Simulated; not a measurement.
The input, for the program:

```yaml
crystal:
  periodic: [false, false, false]
  atoms:
    - {symbol: Cu, position_ang: [0.000000, 0.000000, 0.442212]}
    - {symbol: O, position_ang: [0.000000, 0.000000, -1.496693]}
    - {symbol: H, position_ang: [0.000000, 0.781355, -2.060945]}
    - {symbol: H, position_ang: [0.000000, -0.781354, -2.060945]}
basis:
  gaussian: {orbitals: def2-SVP}
total_charge: 1
magnetization: {spin_polarized: false}
correlation: {method: fic_mrcisd_q, electrons: outside_noble_gas, diis_vectors: 2}
accuracy: high
```

```sh
$ dft run in.yaml --threads 1 --pin off --events-out ev --progress --plain --max-ram 2393MiB
```

Problem. What does the program do with this input?

Solution. Refused. The settings were drawn as a stress test.
```
Error: "diis_vectors" apply only to coupled cluster; leave them out
```

Time and hardware: the CCSD(T)/def2-SVP run behind this (4 atoms in its input) lasted 0.03 s of wall time on one thread of Arm Neoverse V2. The host was shared, so the time is rough. The program was a development build.
